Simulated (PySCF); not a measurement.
Exact simulation of a proton spin system

Molecule: `C[C@@H]1C=N1`, C3H5N.

Molfile (atoms numbered from 1):
```
C3H5N
     RDKit          3D

  9  9  0  0  0  0  0  0  0  0999 V2000
   -1.1948    0.2943    0.0602 C   0  0  0  0  0  0  0  0  0  0  0  0
    0.1033   -0.4633    0.0397 C   0  0  2  0  0  0  0  0  0  0  0  0
    1.4009    0.1779    0.0643 C   0  0  0  0  0  0  0  0  0  0  0  0
    1.0893   -0.2033   -1.0876 N   0  0  0  0  0  0  0  0  0  0  0  0
   -1.0618    1.3135   -0.3318 H   0  0  0  0  0  0  0  0  0  0  0  0
   -1.5918    0.3700    1.0855 H   0  0  0  0  0  0  0  0  0  0  0  0
   -1.9549   -0.2120   -0.5559 H   0  0  0  0  0  0  0  0  0  0  0  0
    0.0327   -1.5158    0.3520 H   0  0  0  0  0  0  0  0  0  0  0  0
    2.2220    0.7004    0.5636 H   0  0  0  0  0  0  0  0  0  0  0  0
  1  2  1  0
  2  3  1  0
  3  4  2  0
  4  2  1  0
  1  5  1  0
  1  6  1  0
  1  7  1  0
  2  8  1  1
  3  9  1  0
M  END
```

[PySCF 2.14.0 with density-fitted response routines: J couplings at B3LYP/pcJ-1; PBE0-D3(BJ)/def2-SVP structure; shielding tensors at PBE0/pcSseg-1 (GIAO); a single conformation; in vacuum; fast rotation and ring inversion assumed for equivalent nuclei; no relativistic terms]

Shifts are taken against calculated references (same method and geometry level): $^{1}$H (σref 31.27) vs TMS.

The 5-spin Hamiltonian (Zeeman plus full scalar coupling among like nuclei) was diagonalised exactly; lines are Lorentzian, 1.0 Hz wide, and the maxima above 3 % are listed with the tallest set to 100.

Peak list at 700 MHz for the spins H5/H6/H7/H8/H9:
```json
{"Hz": "7193.3", "ppm": "10.276", "height": "10"}
{"Hz": "7191.3", "ppm": "10.273", "height": "28"}
{"Hz": "7189.2", "ppm": "10.270", "height": "35"}
{"Hz": "7188.8", "ppm": "10.270", "height": "35"}
{"Hz": "7186.7", "ppm": "10.267", "height": "28"}
{"Hz": "7184.7", "ppm": "10.264", "height": "10"}
{"Hz": "1122.5", "ppm": "1.604", "height": "8"}
{"Hz": "1119.8", "ppm": "1.600", "height": "8"}
{"Hz": "1117.1", "ppm": "1.596", "height": "23"}
{"Hz": "1114.4", "ppm": "1.592", "height": "24"}
{"Hz": "1111.8", "ppm": "1.588", "height": "25"}
{"Hz": "1109.0", "ppm": "1.584", "height": "24"}
{"Hz": "1106.4", "ppm": "1.581", "height": "9"}
{"Hz": "1103.6", "ppm": "1.577", "height": "9"}
{"Hz": "822.7", "ppm": "1.175", "height": "99"}
{"Hz": "820.7", "ppm": "1.172", "height": "100"}
{"Hz": "817.2", "ppm": "1.167", "height": "97"}
{"Hz": "815.3", "ppm": "1.165", "height": "95"}
```

Q: Extract the chemical shifts and coupling constants behind this pattern (give the signs of the calculation).

A: 
Shifts (ppm): H5/H6/H7 1.17, H8 1.59, H9 10.27.
Couplings (Hz): H5–H6, H5–H7, H6–H7: -14.5; H5–H8, H6–H8, H7–H8: 5.4; H5–H9, H6–H9, H7–H9: 2.0; H8–H9: -2.7.
These are the parameters used. A line list fixes at most the relative signs, and those only where coupling is strong; other parameter sets or atom labellings may fit too, and couplings well below the line width leave little trace. Couplings within a CH3 group never show.

Unscaled 3J(H,H) at this level run about 10 % above measured values.

Wall-clock times with 9 atoms in the input: PBE0/pcSseg-1 NMR shielding, 4.6 s; B3LYP/pcJ-1 indirect spin-spin coupling, 14 s. They ran on one thread (processor not recorded). This isn't a like-for-like benchmark.
